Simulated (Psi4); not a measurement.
# singlet [BF2]+: levels of theory compared

Wanted: a comparison of 6 runs (BLYP/cc-pVTZ, M06-2X/cc-pVTZ, M06-L/cc-pVTZ, PBE0/cc-pVTZ, SVWN5/cc-pVTZ, r2SCAN/cc-pVTZ) of singlet [BF2]+. 

The results are computed with Psi4 1.11.

1 further run of the same task is left out (set aside as unsound or not needed).

## (1) The molecule

The species is [BF2]+ (3 atoms), meant as a singlet with charge +1. As SMILES of the parent species, `F[B]F`. The shape is that of a PBE0-D4/def2-TZVP optimisation. That shape belongs to the parent species and isn't relaxed for this state.

Bond lengths: F1–B2 1.306 Å, B2–F3 1.306 Å. Angles: F1–B2–F3 121.1°.

## (2) A single-point energy at BLYP/cc-pVTZ (run 1)

File run_ase.py:

```python
import numpy as np
from ase.calculators.psi4 import Psi4
from ase import Atoms

atoms = Atoms(['F', 'B', 'F'], positions=[
    [0.513100, -1.044300, 0.160000],
    [0.279000, 0.240500, 0.181300],
    [-0.802900, 0.738900, -0.354600],
])
calc = Psi4(atoms=atoms, method='blyp', basis='cc-pVTZ', memory='1600MB', num_threads=1, charge=1, multiplicity=1, label='bf2')
calc.psi4.set_options({'puream': True, 'e_convergence': 1e-09, 'd_convergence': 1e-08, 'scf_type': 'pk', 'dft_radial_points': 99, 'dft_spherical_points': 590})
atoms.calc = calc

print(f'energy: {atoms.get_potential_energy():.6f} eV')
```

Command:

```bash
$ python run_ase.py
```

bf2.dat:

```text
[...]
  Running in c1 symmetry.
[...]
  Nuclear repulsion =   55.302284297814481
[...]
  Multiplicity = 1
[...]
  Nalpha       = 11
  Nbeta        = 11
[...]
    Number of basis functions: 90
[...]
   @RKS iter   1:  -224.19128720814737    5.58461e-02   5.57983e-03 ADIIS/DIIS
[...]
   @RKS iter  10:  -224.27046265698661   -3.58114e-12   3.90679e-09 DIIS
[...]
  @RKS Final Energy:  -224.27046265698661
   => Energetics <=
    Nuclear Repulsion Energy =             55.3022842978144809
    One-Electron Energy =                -413.4296723503312023
    Two-Electron Energy =                 158.4493080174936495
    DFT Exchange-Correlation Energy =     -24.5923826219635409
    Empirical Dispersion Energy =           0.0000000000000000
    VV10 Nonlocal Energy =                  0.0000000000000000
    Total Energy =                       -224.2704626569866093
[...]
 Multipole Moments:
 ------------------------------------------------------------------------------------
     Multipole            Electronic (a.u.)      Nuclear  (a.u.)        Total (a.u.)
 ------------------------------------------------------------------------------------
 L = 1.  Multiply by 2.5417464519 to convert [e a0] to [Debye]
 Dipole X            :          0.9635004           -0.1337671            0.8297333
 Dipole Y            :          0.8936748           -0.1240793            0.7695955
 Dipole Z            :          0.6332364           -0.0879158            0.5453206
 Magnitude           :                                                    1.2562282
[...]
```

The script printed:

```text
energy: -6102.710133 eV
```

It took 7.5 s on 1 thread of Intel Xeon Platinum 8488C (Sapphire Rapids), shared host; peak memory 0.75 GiB.

## (3) Energy and gradient at M06-2X/cc-pVTZ (run 2)

File job.dat:

```
memory 1600 MB

molecule {
  1 1
  F      0.513100    -1.044300     0.160000
  B      0.279000     0.240500     0.181300
  F     -0.802900     0.738900    -0.354600
  units angstrom
  symmetry c1
  no_reorient
  no_com
}

set {
  basis cc-pVTZ
  puream true
  e_convergence 1e-09
  d_convergence 1e-08
  scf_type pk
  dft_radial_points 99
  dft_spherical_points 590
}

e_tot, wfn = gradient("m06-2x", return_wfn=True)
oeprop(wfn, "WIBERG_LOWDIN_INDICES", "DIPOLE", "QUADRUPOLE")
print_variables()
```

Command:

```bash
$ psi4 -n 1 job.dat job.out
```

job.out:

```text
[...]
  Running in c1 symmetry.
[...]
  Nuclear repulsion =   55.302284297814481
[...]
  Multiplicity = 1
[...]
  Nalpha       = 11
  Nbeta        = 11
[...]
    Number of basis functions: 90
[...]
   @RKS iter   1:  -224.13341300785001   -1.59316e-01   4.72471e-03 ADIIS/DIIS
[...]
   @RKS iter  10:  -224.20704452125864   -1.83320e-11   7.65980e-09 DIIS
[...]
    Orbital Energies [Eh]
    ---------------------
    Doubly Occupied:
       1A    -25.630647     2A    -25.630626     3A     -7.628808
       4A     -1.738025     5A     -1.711834     6A     -1.020496
       7A     -0.975234     8A     -0.932584     9A     -0.927738
      10A     -0.873968    11A     -0.862503
[...]
  @RKS Final Energy:  -224.20704452125864
   => Energetics <=
    Nuclear Repulsion Energy =             55.3022842978144809
    One-Electron Energy =                -413.3993354646718217
    Two-Electron Energy =                 145.6681176436686371
    DFT Exchange-Correlation Energy =     -11.7781109980699235
    Empirical Dispersion Energy =           0.0000000000000000
    VV10 Nonlocal Energy =                  0.0000000000000000
    Total Energy =                       -224.2070445212586378
[...]
  -Total Gradient:
     Atom            X                  Y                   Z
    ------   -----------------  -----------------  -----------------
       1       -0.027536547444    -0.076373155766    -0.024025780318
       2        0.099625696250     0.092374355845     0.065472825382
       3       -0.072100343234    -0.016011767831    -0.041454423848
[...]
```

It took 19 s on 1 thread of Intel Xeon Platinum 8488C (Sapphire Rapids), shared host; peak memory 0.82 GiB.

Runs 3 to 5 aren't shown in full; the table further down has their settings and results.

## (4) A single-point energy at r2SCAN/cc-pVTZ (run 6)

File calc.inp:

```
memory 1600 mb

molecule mol {
  1 1
  F      0.513100    -1.044300     0.160000
  B      0.279000     0.240500     0.181300
  F     -0.802900     0.738900    -0.354600
  symmetry c1
}

set {
  basis cc-pVTZ
  reference rks
  puream true
  e_convergence 1e-09
  d_convergence 1e-08
  scf_type pk
  dft_radial_points 99
  dft_spherical_points 590
}

energy("r2scan")
print_variables()
```

Command:

```bash
$ psi4 -n 1 calc.inp calc.out
```

calc.out:

```text
[...]
  Running in c1 symmetry.
[...]
  Nuclear repulsion =   55.302284297814481
[...]
  Multiplicity = 1
[...]
  Nalpha       = 11
  Nbeta        = 11
[...]
    Number of basis functions: 90
[...]
   @RKS iter   1:  -224.11511027262412    2.75879e-03   5.08502e-03 DIIS/ADIIS
[...]
   @RKS iter  10:  -224.18267398217250   -1.96110e-12   4.58277e-09 DIIS
[...]
  @RKS Final Energy:  -224.18267398217250
   => Energetics <=
    Nuclear Repulsion Energy =             55.3022842978144809
    One-Electron Energy =                -413.5105545583925277
    Two-Electron Energy =                 158.5541331526790145
    DFT Exchange-Correlation Energy =     -24.5285368742734740
    Empirical Dispersion Energy =           0.0000000000000000
    VV10 Nonlocal Energy =                  0.0000000000000000
    Total Energy =                       -224.1826739821725027
[...]
 Multipole Moments:
 ------------------------------------------------------------------------------------
     Multipole            Electronic (a.u.)      Nuclear  (a.u.)        Total (a.u.)
 ------------------------------------------------------------------------------------
 L = 1.  Multiply by 2.5417464519 to convert [e a0] to [Debye]
 Dipole X            :          1.2076798           -0.1595680            1.0481119
 Dipole Y            :          0.9439353           -0.1247259            0.8192094
 Dipole Z            :         -0.0000000            0.0000000           -0.0000000
 Magnitude           :                                                    1.3302791
[...]
```

Run time: 15 s. Hardware: 1 thread of Intel Xeon Platinum 8488C (Sapphire Rapids), shared host; peak memory 0.83 GiB.

## (5) All runs side by side

```csv
run,level,task,energy (Eh),HOMO energy (eV),LUMO energy (eV),HOMO–LUMO gap (eV),wall time
1,BLYP/cc-pVTZ,energy,-224.270463,-19.12,-14.24,4.87,7.5 s
2,M06-2X/cc-pVTZ,gradient,-224.207045,-23.47,-12.44,11.03,19 s
3,M06-L/cc-pVTZ,gradient,-224.241253,-19.49,-13.72,5.78,23 s
4,PBE0/cc-pVTZ,gradient,-224.050592,-21.26,-13.21,8.05,14 s
5,SVWN5/cc-pVTZ,energy,-222.747287,-19.42,-14.49,4.93,7.8 s
6,r2SCAN/cc-pVTZ,energy,-224.182674,-19.65,-13.86,5.79,15 s
```

## (6) Results

| quantity | value |
| --- | --- |
| run 6: total energy | -224.18267 Eh |
| run 6: HOMO energy | -19.65 eV |
| run 6: LUMO energy | -13.86 eV |
| run 6: HOMO–LUMO gap | 5.79 eV |

The HOMO–LUMO gap runs from 4.87 eV (BLYP/cc-pVTZ) to 11.03 eV (M06-2X/cc-pVTZ). Totals of different functionals can't be ranked against each other. All runs together took 86 s, the longest 23 s.
